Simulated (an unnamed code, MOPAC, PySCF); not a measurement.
Quantity: vertical ionisation energy (energy after one electron is removed minus that of the parent at the parent's geometry), in eV, for 15 gas-phase cases. Each level is set beside frozen-core CCSD(T)/def2-TZVPP (unnamed code) at the same geometry; that level has limits of its own, so these are differences and not errors against nature. The cases were drawn at random from main-group species without core potentials whose T1 diagnostic is under 0.02 (0.04 for open shells) and whose DFT solution showed no instability where it was tested. HF, MP2 and DFT values come from PySCF or the unnamed code, semi-empirical ones (minus the HOMO energy, not an energy difference) from MOPAC.

```csv
case,reference level,PBE-D3(BJ)/def2-TZVP
`B[SiH2]Cl`,10.65,10.14
`COC`,10.13,9.71
`[SiH3][SiH2]Cl`,10.42,9.91
`O`,12.56,12.69
`CO`,10.99,10.62
`Cl[SiH2][GeH3]`,10.34,9.83
`CN[SiH2]Cl` (C–N–Si–Cl torsion 69°),9.60,9.24
`CC#N`,12.45,12.08
`O=C[SiH2]Cl` (O–C–Si–Cl torsion 180°),9.82,9.42
`N`,10.90,10.98
`[AlH2][SiH2]Cl`,9.73,9.27
`CN(C)C`,8.36,8.13
`Cl[SiH2]Br`,11.15,10.44
`CS[SiH2]Cl` (C–S–Si–Cl torsion 64°),9.50,9.27
`Cl[SiH2][SeH]` (Cl–Si–Se–H torsion 72°),9.68,9.50
```

**Question.** How far do PBE and the other levels lie from the reference level over this set, and for which cases does PBE lie farthest from it and closest to it?

**Answer.** 
```csv
level,cases,mean signed difference,mean absolute difference,largest
B3LYP-D3(BJ)/def2-TZVP,15,-0.124,0.161,-0.314
PBE-D3(BJ)/def2-TZVP,15,-0.336,0.364,-0.71
PBE0-D4/def2-TZVP,15,-0.154,0.154,-0.297
frozen-core MP2/def2-TZVPP,15,+0.200,0.200,+0.54
B3LYP/6-31G*,15,-0.208,0.208,-0.373
PBE/6-31G*,15,-0.423,0.423,-0.67
SVWN5/6-31G*,13,-0.276,0.306,-0.57
minus the HOMO energy of AM1,15,+0.105,0.296,-1.01
minus the HOMO energy of B3LYP-D3(BJ)/def2-TZVP,15,-2.79,2.79,-3.93
minus the HOMO energy of B3LYP/6-31G*,15,-3.02,3.02,-4.64
minus the HOMO energy of HF/3-21G,15,+0.67,0.67,+1.23
minus the HOMO energy of HF/6-31G*,15,+0.74,0.74,+1.24
minus the HOMO energy of HF/STO-3G,15,-1.48,1.48,-2.13
minus the HOMO energy of PBE-D3(BJ)/def2-TZVP,15,-3.94,3.94,-5.58
minus the HOMO energy of PBE0-D4/def2-TZVP,15,-2.56,2.56,-3.66
minus the HOMO energy of PM3,15,-0.265,0.430,-0.99
minus the HOMO energy of PM6,15,-0.417,0.52,-1.40
minus the HOMO energy of PM7,15,+0.005,0.337,+1.04
minus the HOMO energy of SVWN5/6-31G*,15,-4.12,4.12,-6.29
HF/6-31G*,15,-0.97,0.97,-1.72
HF/def2-TZVPP,15,-1.05,1.05,-1.61
```
PBE-D3(BJ)/def2-TZVP lies farthest off for `Cl[SiH2]Br` (-0.71 eV); `B[SiH2]Cl` (-0.52 eV); `[SiH3][SiH2]Cl` (-0.52 eV). It lies closest for `N` (+0.075 eV); `O` (+0.135 eV); `Cl[SiH2][SeH]` (Cl–Si–Se–H torsion 72°) (-0.181 eV).
